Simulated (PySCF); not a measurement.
Species: cyclobutanecarbaldehyde, C₅H₈O.
Numbering: `[O:1]=[CH:2][CH:3]1[CH2:4][CH2:5][CH2:6]1` (hydrogens: H7 on C2; H8 on C3; H9, H10 on C4; H11, H12 on C5; H13, H14 on C6)

Computed by this run: PBE0-D3(BJ)/def2-SVP geometry optimisation, gas phase (PySCF 2.14.0); density fitting, grid level 2; the optimiser is geomeTRIC in internal coordinates, started from a GFN2-xTB structure.

Step 0: E = -7347.7965 eV
```
atom  x, y, z in Å  |  force x, y, z in eV/Å
O1     -2.8749    0.2500    0.5573   -0.224   0.010   0.020
C2     -1.6802    0.2524    0.6622   -0.087  -0.078  -0.431
C3     -0.7077    0.0303   -0.4485   -0.012  -0.006  -0.029
C4      0.3626   -1.0322   -0.1071    0.056   0.323   0.032
C5      1.4329    0.0643   -0.0135   -0.206  -0.012  -0.124
C6      0.4087    1.0984   -0.5017    0.034  -0.282   0.147
H7     -1.1922    0.4260    1.6436    0.170   0.092   0.491
H8     -1.2463   -0.1309   -1.3826   -0.256  -0.033  -0.199
H9      0.1774   -1.5849    0.8121   -0.054  -0.310   0.325
H10     0.5240   -1.7395   -0.9164    0.020  -0.312  -0.269
H11     2.2953   -0.0739   -0.6614    0.380  -0.044  -0.182
H12     1.7844    0.2449    0.9997    0.187   0.064   0.379
H13     0.5934    1.4630   -1.5089    0.031   0.183  -0.364
H14     0.2539    1.9514    0.1561   -0.039   0.407   0.203
```

Step 1: E = -7347.8266 eV
```
atom  x, y, z in Å  |  force x, y, z in eV/Å
O1     -2.8834    0.2569    0.5569   -0.006  -0.005  -0.030
C2     -1.6872    0.2536    0.6627    0.016   0.025   0.142
C3     -0.7118    0.0285   -0.4489   -0.053  -0.012  -0.070
C4      0.3674   -1.0352   -0.1112   -0.010  -0.112   0.018
C5      1.4386    0.0652   -0.0105    0.108   0.002   0.022
C6      0.4112    1.0987   -0.5053   -0.004   0.111  -0.025
H7     -1.2017    0.4307    1.6669   -0.022  -0.012  -0.068
H8     -1.2761   -0.1320   -1.3790    0.006   0.004   0.020
H9      0.1847   -1.6171    0.8069    0.004   0.008  -0.029
H10     0.5253   -1.7485   -0.9334   -0.004   0.026   0.020
H11     2.3255   -0.0706   -0.6473   -0.015   0.004   0.020
H12     1.7891    0.2477    1.0170   -0.017  -0.004  -0.024
H13     0.5914    1.4645   -1.5267   -0.005  -0.017   0.026
H14     0.2586    1.9770    0.1430    0.003  -0.017  -0.023
```

**Question.** Estimate the geometry and energy of step 2. (The exact step hangs on the optimiser's Hessian estimate; all steps are aligned on step 1, rigid shifts and turns removed.)

**Answer.** E = -7347.8267 eV, largest force 0.080 eV/Å
```
atom  x, y, z in Å  |  force x, y, z in eV/Å
O1     -2.8816    0.2553    0.5483   -0.032   0.014   0.072
C2     -1.6866    0.2545    0.6677   -0.009  -0.014  -0.078
C3     -0.7127    0.0288   -0.4470    0.059   0.002   0.017
C4      0.3676   -1.0367   -0.1113    0.000  -0.006   0.006
C5      1.4403    0.0651   -0.0106    0.013  -0.001  -0.005
C6      0.4116    1.1001   -0.5060    0.000   0.009   0.002
H7     -1.2055    0.4314    1.6716   -0.020  -0.003  -0.018
H8     -1.2789   -0.1311   -1.3754   -0.010   0.003   0.015
H9      0.1857   -1.6197    0.8053    0.001  -0.003  -0.003
H10     0.5244   -1.7481   -0.9340    0.003   0.008  -0.006
H11     2.3269   -0.0706   -0.6467    0.001   0.000   0.003
H12     1.7901    0.2476    1.0162   -0.010   0.001   0.003
H13     0.5905    1.4639   -1.5274    0.002  -0.011  -0.003
H14     0.2598    1.9787    0.1405    0.001   0.002  -0.004
```

The energy changes by -0.0001 eV. The first-order estimate −F·Δx gives -0.0013 eV and the mean of the old and new forces, exact on a quadratic surface, -0.0002 eV. The step makes an angle of 71° with the force vector and moves no atom by more than 0.009 Å.

The cost below is that of the whole optimisation. On an Arm Neoverse V2 with one thread, no GPU, shared host with 48 logical CPUs at a one-minute load of 24, this took 26 s of wall time and 0.70 GiB of memory at its peak.
